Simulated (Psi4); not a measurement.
**TPSSh/aug-cc-pVDZ run of SOF2 (thionyl fluoride)**

Aim: the vertical ionisation energy of SOF2 (thionyl fluoride) at TPSSh/aug-cc-pVDZ, from 2 runs. 

Program for the calculation: Psi4 1.11.

## 1. The system as given

SOF2 has 4 atoms, charge 0, and is taken as a singlet. SMILES: `O=S(F)F`. The coordinates come from a PBE0-D4/def2-TZVP relaxation.

Bond lengths: O1–S2 1.419 Å, S2–F3 1.588 Å, S2–F4 1.588 Å. Angles: O1–S2–F3 106.5°, O1–S2–F4 106.4°, F3–S2–F4 93.0°.

## 2. A single-point energy at TPSSh/aug-cc-pVDZ

Contents of run_ase.py:

```python
import numpy as np
from ase.calculators.psi4 import Psi4
from ase import Atoms

mol = Atoms(['O', 'S', 'F', 'F'], positions=[
    [0.932400, 0.066600, -1.017800],
    [-0.151300, -0.426200, -0.245700],
    [-1.124400, 0.804200, 0.000400],
    [0.343300, -0.444600, 1.263100],
])
calc = Psi4(atoms=mol, method='tpssh', basis='aug-cc-pVDZ', memory='1600MB', num_threads=1, charge=0, multiplicity=1, label='psi4-calc')
calc.psi4.set_options({'puream': True, 'e_convergence': 1e-09, 'd_convergence': 1e-08, 'scf_type': 'pk', 'dft_radial_points': 99, 'dft_spherical_points': 590})
mol.calc = calc

print(f'energy: {mol.get_potential_energy():.6f} eV')
```

Command:

```console
$ python run_ase.py
```

psi4-calc.dat:

```text
=> Loading Basis Set <=

    Name: AUG-CC-PVDZ
    Role: ORBITAL
    Keyword: BASIS

         ---------------------------------------------------------
                                   SCF
                              RKS Reference
                        1 Threads,   1525 MiB Core
         ---------------------------------------------------------

  ==> Geometry <==

    Molecular point group: c1
    Full point group: C1

    Geometry (in Angstrom), charge = 0, multiplicity = 1:

       Center              X                  Y                   Z               Mass
    ------------   -----------------  -----------------  -----------------  -----------------
         O            0.987811337382     0.133249103097    -1.016279829844    15.994914619570
         S           -0.095888662618    -0.359550896903    -0.244179829844    31.972071174400
         F           -1.068988662618     0.870849103097     0.001920170156    18.998403162730
         F            0.398711337382    -0.377950896903     1.264620170156    18.998403162730

  Running in c1 symmetry.

  Rotational constants: A =      0.28509  B =      0.27837  C =      0.16483 [cm^-1]
  Rotational constants: A =   8546.79326  B =   8345.33365  C =   4941.51750 [MHz]
  Nuclear repulsion =  193.929517133174812

  Charge       = 0
  Multiplicity = 1
  Electrons    = 42
  Nalpha       = 21
  Nbeta        = 21

  ==> Algorithm <==

  SCF Algorithm Type is PK.
  DIIS enabled.
  MOM disabled.
  Fractional occupation disabled.
  Guess Type is SAD.
  Energy threshold   = 1.00e-09
  Density threshold  = 1.00e-08
  Integral threshold = 1.00e-12

  ==> Primary Basis <==

  Basis Set: AUG-CC-PVDZ
    Blend: AUG-CC-PVDZ
    Number of shells: 38
    Number of basis functions: 96
    Number of Cartesian functions: 104
    Spherical Harmonics?: true
    Max angular momentum: 2

  ==> DFT Potential <==

   => LibXC <=

    Version 7.1.2

   => Composite Functional: TPSSH <=

    TPSSh Hyb-GGA Exchange-Correlation Functional

    Deriv               =              1
    GGA                 =           TRUE
    Meta                =           TRUE

    Exchange Hybrid     =           TRUE
    MP2 Hybrid          =          FALSE

   => Exchange Functionals <=

    0.9000   Tao, Perdew, Staroverov & Scuseria

   => Exact (HF) Exchange <=

    0.1000               HF

   => Correlation Functionals <=

    1.0000   Tao, Perdew, Staroverov & Scuseria

   => LibXC Density Thresholds  <==

    XC_HYB_MGGA_XC_TPSSH:  1.00E-15

   => Molecular Quadrature <=

    Radial Scheme          =       TREUTLER
    Pruning Scheme         =           NONE
    Nuclear Scheme         =       TREUTLER

    Blocking Scheme        =         OCTREE
    BS radius alpha        =              1
    Pruning alpha          =              1
    Radial Points          =             99
    Spherical Points       =            590
    Total Points           =         227965
    Total Blocks           =           1737
    Max Points             =            256
    Max Functions          =             96
    Weights Tolerance      =       1.00E-15

  ==> Integral Setup <==

  Using in-core PK algorithm.
   Calculation information:
      Number of atoms:                   4
      Number of AO shells:              38
      Number of primitives:            128
      Number of atomic orbitals:       104
      Number of basis functions:        96

      Integral cutoff                 1.00e-12
      Number of threads:                 1

  Performing in-core PK
  Using 21682992 doubles for integral storage.
  We computed 274266 shell quartets total.
  Whereas there are 274911 unique shell quartets.

  ==> DiskJK: Disk-Based J/K Matrices <==

    J tasked:                  Yes
    K tasked:                  Yes
    wK tasked:                  No
    Memory [MiB]:              648
    Schwarz Cutoff:          1E-12

  Cached 33.3% of DFT collocation blocks in 0.476 [GiB].

  Minimum eigenvalue in the overlap matrix is 2.0790996419E-03.
  Reciprocal condition number of the overlap matrix is 3.4396388936E-04.
    Using symmetric orthogonalization.

  ==> Pre-Iterations <==

  SCF Guess: Superposition of Atomic Densities via on-the-fly atomic UHF (no occupation information).

   -------------------------
    Irrep   Nso     Nmo
   -------------------------
     A         96      96
   -------------------------
    Total      96      96
   -------------------------

  ==> Iterations <==

                        Total Energy        Delta E     RMS |[F,P]|

   @RKS iter SAD:  -673.18707644651681   -6.73187e+02   0.00000e+00
   @RKS iter   1:  -672.86773706138320    3.19339e-01   8.42540e-03 DIIS/ADIIS
   @RKS iter   2:  -671.26475329680466    1.60298e+00   2.09525e-02 DIIS/ADIIS
   @RKS iter   3:  -673.04915413623416   -1.78440e+00   4.24206e-03 DIIS/ADIIS
   @RKS iter   4:  -673.09460240229578   -4.54483e-02   1.94232e-03 DIIS/ADIIS
   @RKS iter   5:  -673.10658044274612   -1.19780e-02   2.13379e-04 DIIS/ADIIS
   @RKS iter   6:  -673.10677529680379   -1.94854e-04   5.53837e-05 DIIS
   @RKS iter   7:  -673.10678757292851   -1.22761e-05   8.62463e-06 DIIS
   @RKS iter   8:  -673.10678784957543   -2.76647e-07   1.30411e-06 DIIS
   @RKS iter   9:  -673.10678785536345   -5.78802e-09   2.04544e-07 DIIS
   @RKS iter  10:  -673.10678785542291   -5.94582e-11   1.68595e-07 DIIS
   @RKS iter  11:  -673.10678785551090   -8.79936e-11   2.47049e-08 DIIS
   @RKS iter  12:  -673.10678785551295   -2.04636e-12   5.00169e-09 DIIS
  Energy and wave function converged.

  ==> Post-Iterations <==

   Electrons on quadrature grid:
      Ntotal   =   41.9999983822 ; deviation = -1.618e-06

    Orbital Energies [Eh]
    ---------------------

    Doubly Occupied:

       1A    -88.990287     2A    -24.682152     3A    -24.682140
       4A    -19.125378     5A     -8.098969     6A     -6.050565
       7A     -6.050017     8A     -6.040486     9A     -1.284631
      10A     -1.226508    11A     -1.094225    12A     -0.714923
      13A     -0.584303    14A     -0.547364    15A     -0.519103
      16A     -0.470014    17A     -0.458479    18A     -0.434544
      19A     -0.397930    20A     -0.372128    21A     -0.325881

    Virtual:

      22A     -0.066379    23A     -0.023099    24A      0.022408
      25A      0.024992    26A      0.052991    27A      0.057714
      28A      0.095709    29A      0.141472    30A      0.148585
      31A      0.159686    32A      0.162175    33A      0.176131
      34A      0.218209    35A      0.239362    36A      0.247956
      37A      0.255048    38A      0.281293    39A      0.300050
      40A      0.330116    41A      0.332787    42A      0.374951
      43A      0.381726    44A      0.418362    45A      0.485352
      46A      0.595418    47A      0.680904    48A      0.732216
      49A      0.758793    50A      0.770034    51A      0.793651
      52A      0.859031    53A      0.876820    54A      0.885584
      55A      0.950078    56A      0.998864    57A      1.049138
      58A      1.068727    59A      1.084695    60A      1.090255
      61A      1.107176    62A      1.194875    63A      1.271536
      64A      1.294193    65A      1.298962    66A      1.301790
      67A      1.320632    68A      1.362377    69A      1.374240
      70A      1.418228    71A      1.446201    72A      1.499552
      73A      1.531416    74A      1.634304    75A      1.650696
      76A      1.851967    77A      1.942153    78A      1.948402
      79A      2.638205    80A      2.838003    81A      2.846154
      82A      3.215088    83A      3.224608    84A      3.286021
      85A      3.299336    86A      3.468423    87A      4.348052
      88A      4.395380    89A      4.412832    90A      4.447400
      91A      4.474142    92A      4.509985    93A      4.547276
      94A      4.547547    95A      4.600146    96A      4.712780

    Final Occupation by Irrep:
              A
    DOCC [    21 ]
    NA   [    21 ]
    NB   [    21 ]

  @RKS Final Energy:  -673.10678785551295

   => Energetics <=

    Nuclear Repulsion Energy =            193.9295171331748122
    One-Electron Energy =               -1315.7252711787007229
    Two-Electron Energy =                 498.6076484390865176
    DFT Exchange-Correlation Energy =     -49.9186822490735551
    Empirical Dispersion Energy =           0.0000000000000000
    VV10 Nonlocal Energy =                  0.0000000000000000
    Total Energy =                       -673.1067878555129482

Computation Completed

Properties will be evaluated at   0.000000,   0.000000,   0.000000 [a0]

Properties computed using the SCF density matrix

 Multipole Moments:

 ------------------------------------------------------------------------------------
     Multipole            Electronic (a.u.)      Nuclear  (a.u.)        Total (a.u.)
 ------------------------------------------------------------------------------------

 L = 1.  Multiply by 2.5417464519 to convert [e a0] to [Debye]
 Dipole X            :         -1.0519548            0.6345250           -0.4174298
 Dipole Y            :         -0.0066893           -0.4738255           -0.4805148
 Dipole Z            :          1.2159069           -1.2061231            0.0097838
 Magnitude           :                                                    0.6365829

 ------------------------------------------------------------------------------------

	total time  =         42 seconds =       0.70 minutes
```

On the terminal:

```text
energy: -18316.168640 eV
```

Wall time 44 s (1 thread of Intel Xeon Platinum 8259CL at 2.50GHz (Skylake/Cascade Lake), shared host); peak memory 0.99 GiB.

(Continued in part 2 of 2.)
